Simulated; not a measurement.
**A barrier at the coupled-cluster level**

Start structure (SiNH5S, singlet), relaxed at PBE0-D4/def2-TZVP:

Si1  (0.017, 0.286, 0.567)
S2  (1.704, 1.119, -0.469)
N3  (-1.159, -0.540, -0.361)
H4  (-1.046, -1.523, -0.549)
H5  (0.488, -0.690, 1.579)
H6  (-0.585, 1.492, 1.182)
H7  (2.218, -0.068, -0.833)
H8  (-1.637, -0.077, -1.117)
(Å)

The step: SiNH₅S ([NH2][SiH2][SH]) → SiNH₃ ([NH][SiH2]) + H₂S; bonds formed: S2–H4; bonds broken: Si1–S2, N3–H4. Computed with an electronic-structure code (basis: def2-TZVPP and def2-QZVPP); correlated methods freeze the cores. Extrapolation: Hartree–Fock as exp(−7.88 √X), correlation as X^−2.97. Energies below are by CCSD(T) at an estimated basis limit (MP2 extrapolated from triple and quadruple zeta, plus CCSD(T) − MP2 in triple zeta).

Problem. What are the electronic barrier and the energy of the step, from the start structure to the end structure? (Judge from chemistry; the value comes from the calculation.)

Solution. By the calculation: Barrier 290.2 kJ/mol; step energy 268.1 kJ/mol (uphill); reverse barrier, their difference, 22.1 kJ/mol. Barrier and step energy count from the start structure, the reverse barrier from the end structure.

The saddle point: One imaginary mode of 510i cm⁻¹.
```
  pair  start (Å)  saddle (Å)  end (Å)
 S2–H4       3.81        1.43     1.34
Si1–S2       2.15        2.51     2.77
 N3–H4       1.01        1.84     3.05
```

Zero-point energy (harmonic, PBE0-D4): ZPE is 138.6 kJ/mol at the start and 121.5 kJ/mol at the saddle, so the barrier goes from 290.2 to 273.1 kJ/mol.

First-order rate constant out of the start structure at 898 K by transition-state theory, with harmonic vibrational free energies alone and no tunnelling: ΔA‡ = 279.5 kJ/mol, so k = (kB T/h) exp(−ΔA‡/kB T) ≈ 10^-3 s⁻¹ (an order of magnitude at best: rotation, the number of equivalent paths and anharmonicity are left out).

No T1 diagnostic of these runs exceeds 0.016. The end structure is not quite a true minimum (one mode of 63i cm⁻¹).

Labels in which every atom is bracketed show which atoms are joined, not bond orders.

For scale, one of the runs: CCSD(T)/def2-TZVPP, 185 basis functions, launched by `dft run in.yaml --threads 2 --pin off --events-out ev --progress --plain --max-ram 4352MiB`. Hardware: 2 CPU threads of an Intel Xeon Platinum 8259CL, shared host. Wall time 29 s; peak host memory 1.8 GiB.
